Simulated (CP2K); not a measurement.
# One shape, several levels: P2 (SMILES P#P)

Aim: a comparison of 5 runs (BLYP-D3(BJ)/DZVP-MOLOPT-SR-GTH, PBE/DZVP-MOLOPT-SR-GTH, PBE/TZV2P-MOLOPT-PBE-GTH, r2SCAN/TZV2P-MOLOPT-SCAN-GTH, revPBE-D3(BJ)/TZV2P-MOLOPT-PBE-GTH) of P2. 

The results are computed with CP2K 2026.2.

**1. The molecule**

P2: 2 atoms, total charge 0, spin state singlet. As SMILES, `P#P`. The bond length is the measured one.

Bond lengths: P1–P2 1.893 Å.

**2. A single-point energy at BLYP-D3(BJ)/DZVP-MOLOPT-SR-GTH (core potential) (run 1)**

Contents of gas.inp:

```
&GLOBAL
    PROJECT_NAME gas
    RUN_TYPE ENERGY
    PRINT_LEVEL MEDIUM
&END GLOBAL

&FORCE_EVAL
    METHOD Quickstep
    &DFT
        BASIS_SET_FILE_NAME BASIS_MOLOPT
        POTENTIAL_FILE_NAME GTH_POTENTIALS
        &QS
            METHOD GPW
            EPS_DEFAULT 1.0E-10
        &END QS
        # real-space grids
        &MGRID
            CUTOFF 400
            REL_CUTOFF 50
            NGRIDS 4
        &END MGRID
        &POISSON
            PERIODIC NONE
            POISSON_SOLVER WAVELET
        &END POISSON
        # self-consistent field
        &SCF
            SCF_GUESS ATOMIC
            EPS_SCF 1.0E-06
            MAX_SCF 100
            ADDED_MOS 5
            &DIAGONALIZATION
                ALGORITHM STANDARD
            &END DIAGONALIZATION
            &MIXING
                METHOD DIRECT_P_MIXING
                ALPHA 0.4
            &END MIXING
        &END SCF
        # exchange and correlation
        &XC
            &XC_FUNCTIONAL BLYP
            &END XC_FUNCTIONAL
            &VDW_POTENTIAL
                POTENTIAL_TYPE PAIR_POTENTIAL
                &PAIR_POTENTIAL
                    TYPE DFTD3(BJ)
                    PARAMETER_FILE_NAME dftd3.dat
                    REFERENCE_FUNCTIONAL BLYP
                    R_CUTOFF 15
                &END PAIR_POTENTIAL
            &END VDW_POTENTIAL
        &END XC
        &PRINT
            &MOMENTS
                PERIODIC F
                REFERENCE COM
                MAX_MOMENT 1
            &END MOMENTS
            &MO ON
                ENERGIES T
                OCCUPATION_NUMBERS T
                NDIGITS 6
                &EACH
                    QS_SCF 0
                &END EACH
                ADD_LAST NUMERIC
            &END MO
            &HIRSHFELD OFF
            &END HIRSHFELD
        &END PRINT
    &END DFT
    &SUBSYS
        &CELL
            ABC 11.9 11.9 11.9
            PERIODIC NONE
        &END CELL
        &COORD
            UNIT bohr
            P      0.0000000     0.0000000     0.0000000
            P      0.0000000     0.0000000     3.5780074
        &END COORD
        &TOPOLOGY
            &CENTER_COORDINATES
            &END CENTER_COORDINATES
        &END TOPOLOGY
        &KIND P
            BASIS_SET DZVP-MOLOPT-SR-GTH-q5
            POTENTIAL GTH-BLYP-q5
        &END KIND
    &END SUBSYS
&END FORCE_EVAL
```

Launch:

```sh
$ OMP_NUM_THREADS=1 cp2k.psmp -i gas.inp > gas.out 2>&1
```

Output:

```text
CP2K| version string:                                       CP2K version 2026.2
[...]
 GLOBAL| Method name                                                        CP2K
[...]
 GLOBAL| Run type                                                         ENERGY
[...]
 DFT| Spin restricted Kohn-Sham (RKS) calculation                            RKS
 DFT| Multiplicity                                                             1
[...]
 DFT| Charge                                                                   0
[...]
 FUNCTIONAL| BECKE88:
 FUNCTIONAL| LYP:
[...]
 QS| Method:                                                                 GPW
[...]
 QS| Density cutoff [a.u.]:                                                200.0
[...]
 QS| Relative density cutoff [a.u.]:                                        25.0
[...]
                             - Atoms:                                          2
[...]
                             - Spherical basis functions:                     26
[...]
 Number of electrons:                                                         10
[...]
     1 P_Mix/Diag. 0.40E+00    2.8     0.78609206       -12.9470490967 -1.29E+01
[...]
    12 DIIS/Diag.  0.13E-05    2.4     0.00000087       -13.0580044758 -1.42E-11
  *** SCF run converged in    12 steps ***
[...]
  Overlap energy of the core charge distribution:               0.00000002801533
  Self energy of the core charge distribution:                -32.80171997370677
  Core Hamiltonian energy:                                      6.94784942967196
  Hartree energy:                                              15.95466189108945
  Exchange-correlation energy:                                 -3.15485247837351
  Dispersion energy:                                           -0.00394337248841
  Total energy:                                               -13.05800447579195
[...]
                     Mulliken Population Analysis
 #  Atom  Element  Kind  Atomic population                           Net charge
       1     P        1          5.000000                             -0.000000
       2     P        1          5.000000                              0.000000
 # Total charge                             10.000000                  0.000000
[...]
  Dipole moment [Debye]
    X= -0.1609997E-10 Y= -0.1610031E-10 Z=  0.6430152E-06  Total=      0.0000006
 ENERGY| Total FORCE_EVAL ( QS ) energy [hartree]            -13.058004475791947
[...]
```

Wall time 31 s (1 thread of Arm Neoverse V1, shared host); peak memory 1.1 GiB.

**3. The energy at PBE/DZVP-MOLOPT-SR-GTH (core potential) (run 2)**

Contents of run.inp:

```
&GLOBAL
    PROJECT_NAME run
    RUN_TYPE ENERGY
    PRINT_LEVEL MEDIUM
&END GLOBAL

&FORCE_EVAL
    METHOD QS
    &DFT
        BASIS_SET_FILE_NAME BASIS_MOLOPT
        POTENTIAL_FILE_NAME GTH_POTENTIALS
        &QS
            METHOD GPW
            EPS_DEFAULT 1.0E-10
        &END QS
        &MGRID
            CUTOFF 400
            REL_CUTOFF 50
            NGRIDS 4
        &END MGRID
        &POISSON
            PERIODIC NONE
            POISSON_SOLVER WAVELET
        &END POISSON
        &SCF
            SCF_GUESS ATOMIC
            EPS_SCF 1.0E-06
            MAX_SCF 40
            &OT
                MINIMIZER CG
                PRECONDITIONER FULL_ALL
            &END OT
            &OUTER_SCF
                EPS_SCF 1.0E-06
                MAX_SCF 10
            &END OUTER_SCF
        &END SCF
        &XC
            &XC_FUNCTIONAL PBE
            &END XC_FUNCTIONAL
        &END XC
        &PRINT
            &MOMENTS
                PERIODIC F
                REFERENCE COM
                MAX_MOMENT 1
            &END MOMENTS
            &MO_CUBES
                NLUMO 5
                NHOMO -1
                WRITE_CUBE F
            &END MO_CUBES
            &HIRSHFELD OFF
            &END HIRSHFELD
        &END PRINT
    &END DFT
    &SUBSYS
        &CELL
            ABC 11.9 11.9 11.9
            PERIODIC NONE
        &END CELL
        &COORD
            UNIT bohr
            P      0.0000000     0.0000000     0.0000000
            P      0.0000000     0.0000000     3.5780074
        &END COORD
        &TOPOLOGY
            &CENTER_COORDINATES
            &END CENTER_COORDINATES
        &END TOPOLOGY
        &KIND P
            BASIS_SET DZVP-MOLOPT-SR-GTH-q5
            POTENTIAL GTH-PBE-q5
        &END KIND
    &END SUBSYS
&END FORCE_EVAL
```

Launch:

```sh
$ OMP_NUM_THREADS=1 cp2k.psmp -i run.inp -o run.out
```

Output:

```text
CP2K| version string:                                       CP2K version 2026.2
[...]
 GLOBAL| Method name                                                        CP2K
[...]
 GLOBAL| Run type                                                         ENERGY
[...]
 DFT| Spin restricted Kohn-Sham (RKS) calculation                            RKS
 DFT| Multiplicity                                                             1
[...]
 DFT| Charge                                                                   0
[...]
 FUNCTIONAL| PBE:
 QS| Method:                                                                 GPW
[...]
 QS| Density cutoff [a.u.]:                                                200.0
[...]
 QS| Relative density cutoff [a.u.]:                                        25.0
[...]
                             - Atoms:                                          2
[...]
                             - Spherical basis functions:                     26
[...]
 Number of electrons:                                                         10
[...]
     1 OT CG       0.15E+00    3.1     0.40387100       -12.3947329684 -1.24E+01
[...]
    25 OT CG       0.52E-01    2.6     0.00000062       -13.1173064218 -3.72E-12
  *** SCF run converged in    25 steps ***
[...]
  Overlap energy of the core charge distribution:               0.00000002801533
  Self energy of the core charge distribution:                -32.80171997370677
  Core Hamiltonian energy:                                      6.93945138055137
  Hartree energy:                                              15.95893935700522
  Exchange-correlation energy:                                 -3.21397721362636
  Total energy:                                               -13.11730642176120
[...]
                     Mulliken Population Analysis
 #  Atom  Element  Kind  Atomic population                           Net charge
       1     P        1          5.000000                             -0.000000
       2     P        1          5.000000                              0.000000
 # Total charge                             10.000000                 -0.000000
[...]
  Dipole moment [Debye]
    X=  0.1857755E-05 Y=  0.1122289E-05 Z= -0.1528456E-05  Total=      0.0000027
[...]
 HOMO - LUMO gap [eV] :    3.719425
 ENERGY| Total FORCE_EVAL ( QS ) energy [hartree]            -13.117306421761205
[...]
```

Wall time 1.8 min (1 thread of Arm Neoverse V1, shared host); peak memory 1.1 GiB.

**4. A single-point energy at PBE/TZV2P-MOLOPT-PBE-GTH (core potential) (run 3)**

Contents of job.inp:

```
&GLOBAL
 PROJECT_NAME job
 RUN_TYPE ENERGY
 PRINT_LEVEL MEDIUM
&END GLOBAL

&FORCE_EVAL
 METHOD Quickstep
 &DFT
  BASIS_SET_FILE_NAME BASIS_MOLOPT_UZH
  POTENTIAL_FILE_NAME POTENTIAL_UZH
  CHARGE 0
  MULTIPLICITY 1
  &QS
   METHOD GPW
   EPS_DEFAULT 1.0E-10
  &END QS
  &MGRID
   CUTOFF 400
   REL_CUTOFF 50
   NGRIDS 4
  &END MGRID
  ! no periodic images
  &POISSON
   PERIODIC NONE
   POISSON_SOLVER WAVELET
  &END POISSON
  &SCF
   SCF_GUESS ATOMIC
   EPS_SCF 1.0E-06
   MAX_SCF 80
   ADDED_MOS 3
   &DIAGONALIZATION
    ALGORITHM STANDARD
   &END DIAGONALIZATION
   &MIXING
    METHOD PULAY_MIXING
    ALPHA 0.2
    NBUFFER 8
   &END MIXING
  &END SCF
  &XC
   &XC_FUNCTIONAL PBE
   &END XC_FUNCTIONAL
  &END XC
  ! extra output
  &PRINT
   &MOMENTS
    PERIODIC F
    REFERENCE COM
    MAX_MOMENT 1
   &END MOMENTS
   &MO ON
    ENERGIES T
    OCCUPATION_NUMBERS T
    NDIGITS 6
    &EACH
     QS_SCF 0
    &END EACH
    ADD_LAST NUMERIC
   &END MO
   &HIRSHFELD OFF
   &END HIRSHFELD
  &END PRINT
 &END DFT
 ! structure
 &SUBSYS
  &CELL
   ABC [angstrom] 11.9 11.9 11.9
   PERIODIC NONE
  &END CELL
  &COORD
   UNIT bohr
   P      0.0000000     0.0000000     0.0000000
   P      0.0000000     0.0000000     3.5780074
  &END COORD
  &TOPOLOGY
   &CENTER_COORDINATES
   &END CENTER_COORDINATES
  &END TOPOLOGY
  &KIND P
   BASIS_SET TZV2P-MOLOPT-PBE-GTH-q5
   POTENTIAL GTH-PBE-q5
  &END KIND
 &END SUBSYS
&END FORCE_EVAL
```

Launch:

```sh
$ OMP_NUM_THREADS=1 cp2k.psmp job.inp > job.out
```

Output:

```text
CP2K| version string:                                       CP2K version 2026.2
[...]
 GLOBAL| Method name                                                        CP2K
[...]
 GLOBAL| Run type                                                         ENERGY
[...]
 DFT| Spin restricted Kohn-Sham (RKS) calculation                            RKS
 DFT| Multiplicity                                                             1
[...]
 DFT| Charge                                                                   0
[...]
 FUNCTIONAL| PBE:
 QS| Method:                                                                 GPW
[...]
 QS| Density cutoff [a.u.]:                                                200.0
[...]
 QS| Relative density cutoff [a.u.]:                                        25.0
[...]
                             - Atoms:                                          2
[...]
                             - Spherical basis functions:                     58
[...]
 Number of electrons:                                                         10
[...]
     1 NoMix/Diag. 0.20E+00    3.2     0.59732023       -13.0004088545 -1.30E+01
[...]
    13 Pulay/Diag. 0.20E+00    3.0     0.00000042       -13.1203747559 -8.08E-06
  *** SCF run converged in    13 steps ***
[...]
  Overlap energy of the core charge distribution:               0.00000002831035
  Self energy of the core charge distribution:                -32.79205802324557
  Core Hamiltonian energy:                                      6.89692240449101
  Hartree energy:                                              15.98191384111194
  Exchange-correlation energy:                                 -3.20715300661633
  Total energy:                                               -13.12037475594859
[...]
                     Mulliken Population Analysis
 #  Atom  Element  Kind  Atomic population                           Net charge
       1     P        1          5.000000                             -0.000000
       2     P        1          5.000000                              0.000000
 # Total charge                             10.000000                  0.000000
[...]
  Dipole moment [Debye]
    X= -0.4758673E-05 Y= -0.4758673E-05 Z=  0.6353156E-07  Total=      0.0000067
 ENERGY| Total FORCE_EVAL ( QS ) energy [hartree]            -13.120374755948594
[...]
```

Run time: 43 s. Hardware: 1 thread of Arm Neoverse V1, shared host; peak memory 1.9 GiB.

Run 4 isn't shown in full; the table further down has it.

**5. The energy at revPBE-D3(BJ)/TZV2P-MOLOPT-PBE-GTH (core potential) (run 5)**

Contents of qs.inp:

```
&GLOBAL
   PROJECT qs
   RUN_TYPE ENERGY
   PRINT_LEVEL MEDIUM
&END

&FORCE_EVAL
   METHOD QS
   &DFT
      BASIS_SET_FILE_NAME BASIS_MOLOPT_UZH
      POTENTIAL_FILE_NAME POTENTIAL_UZH
      CHARGE 0
      MULTIPLICITY 1
      # Quickstep
      &QS
         METHOD GPW
         EPS_DEFAULT 1.0E-10
      &END
      &MGRID
         CUTOFF 400
         REL_CUTOFF 50
         NGRIDS 4
      &END
      &POISSON
         PERIODIC NONE
         POISSON_SOLVER WAVELET
      &END
      # self-consistent field
      &SCF
         SCF_GUESS ATOMIC
         EPS_SCF 1.0E-06
         MAX_SCF 80
         ADDED_MOS 3
         &DIAGONALIZATION
            ALGORITHM STANDARD
         &END
         &MIXING
            METHOD PULAY_MIXING
            ALPHA 0.4
            NBUFFER 8
         &END
      &END
      # exchange and correlation
      &XC
         &XC_FUNCTIONAL
            &PBE
               PARAMETRIZATION REVPBE
            &END
         &END
         &VDW_POTENTIAL
            POTENTIAL_TYPE PAIR_POTENTIAL
            &PAIR_POTENTIAL
               TYPE DFTD3(BJ)
               PARAMETER_FILE_NAME dftd3.dat
               REFERENCE_FUNCTIONAL revPBE
               R_CUTOFF 15
            &END
         &END
      &END
      &PRINT
         &MOMENTS
            PERIODIC F
            REFERENCE COM
            MAX_MOMENT 1
         &END
         &MO ON
            ENERGIES T
            OCCUPATION_NUMBERS T
            NDIGITS 6
            &EACH
               QS_SCF 0
            &END
            ADD_LAST NUMERIC
         &END
         &HIRSHFELD OFF
         &END
      &END
   &END
   &SUBSYS
      # vacuum box
      &CELL
         ABC [angstrom] 11.9 11.9 11.9
         PERIODIC NONE
      &END
      &COORD
         P      5.950000     5.950000     5.003300
         P      5.950000     5.950000     6.896700
      &END
      &KIND P
         BASIS_SET TZV2P-MOLOPT-PBE-GTH-q5
         POTENTIAL GTH-PBE-q5
      &END
   &END
&END
```

Launch:

```sh
$ OMP_NUM_THREADS=1 cp2k.psmp -i qs.inp -o qs.out
```

Output:

```text
CP2K| version string:                                       CP2K version 2026.2
[...]
 GLOBAL| Method name                                                        CP2K
[...]
 GLOBAL| Run type                                                         ENERGY
[...]
 DFT| Spin restricted Kohn-Sham (RKS) calculation                            RKS
 DFT| Multiplicity                                                             1
[...]
 DFT| Charge                                                                   0
[...]
 FUNCTIONAL| PBE:
[...]
 QS| Method:                                                                 GPW
[...]
 QS| Density cutoff [a.u.]:                                                200.0
[...]
 QS| Relative density cutoff [a.u.]:                                        25.0
[...]
                             - Atoms:                                          2
[...]
                             - Spherical basis functions:                     58
[...]
 Number of electrons:                                                         10
[...]
     1 NoMix/Diag. 0.40E+00    3.2     0.60069667       -13.0261589314 -1.30E+01
[...]
    13 Pulay/Diag. 0.40E+00    3.1     0.00000046       -13.1471212661 -8.83E-06
  *** SCF run converged in    13 steps ***
[...]
  Overlap energy of the core charge distribution:               0.00000002831033
  Self energy of the core charge distribution:                -32.79205802324557
  Core Hamiltonian energy:                                      6.91151907264076
  Hartree energy:                                              15.97316680334171
  Exchange-correlation energy:                                 -3.23604898331864
  Dispersion energy:                                           -0.00370016379012
  Total energy:                                               -13.14712126606152
[...]
                     Mulliken Population Analysis
 #  Atom  Element  Kind  Atomic population                           Net charge
       1     P        1          5.000000                             -0.000000
       2     P        1          5.000000                              0.000000
 # Total charge                             10.000000                 -0.000000
[...]
  Dipole moment [Debye]
    X= -0.4846371E-05 Y= -0.4846371E-05 Z=  0.4730061E-07  Total=      0.0000069
 ENERGY| Total FORCE_EVAL ( QS ) energy [hartree]            -13.147121266061522
[...]
```

It took 43 s on 1 thread of Arm Neoverse V1, shared host; peak memory 1.9 GiB.

**6. Overview of the runs**

```csv
run,level,core potential,iteration cap,energy (Eh),dipole moment (D),HOMO energy (eV),LUMO energy (eV),wall time
1,BLYP-D3(BJ)/DZVP-MOLOPT-SR-GTH (core potential),GTH-BLYP,100,-13.058004,0.00,-6.75,-3.09,31 s
2,PBE/DZVP-MOLOPT-SR-GTH (core potential),GTH-PBE,40,-13.117306,0.00,-7.01,-3.29,1.8 min
3,PBE/TZV2P-MOLOPT-PBE-GTH (core potential),GTH-PBE,80,-13.120375,0.00,-7.12,-3.41,43 s
4,r2SCAN/TZV2P-MOLOPT-SCAN-GTH (core potential),GTH-SCAN,150,-13.105246,0.00,-7.40,-3.34,2.1 min
5,revPBE-D3(BJ)/TZV2P-MOLOPT-PBE-GTH (core potential),GTH-PBE,80,-13.147121,0.00,-7.09,-3.38,43 s
```

**7. Results**

```
                quantity         value
     run 5: total energy  -13.14712 Eh
    run 5: dipole moment        0.00 D
      run 5: HOMO energy      -7.09 eV
      run 5: LUMO energy      -3.38 eV
    run 5: HOMO–LUMO gap       3.71 eV
run 5: dispersion energy  -9.71 kJ/mol
```

In words: The HOMO–LUMO gap runs from 3.66 eV (BLYP-D3(BJ)/DZVP-MOLOPT-SR-GTH) to 4.05 eV (r2SCAN/TZV2P-MOLOPT-SCAN-GTH). The two ends differ in method and basis. Totals of different functionals can't be ranked against each other. All runs together took 5.9 min, the longest 2.1 min.
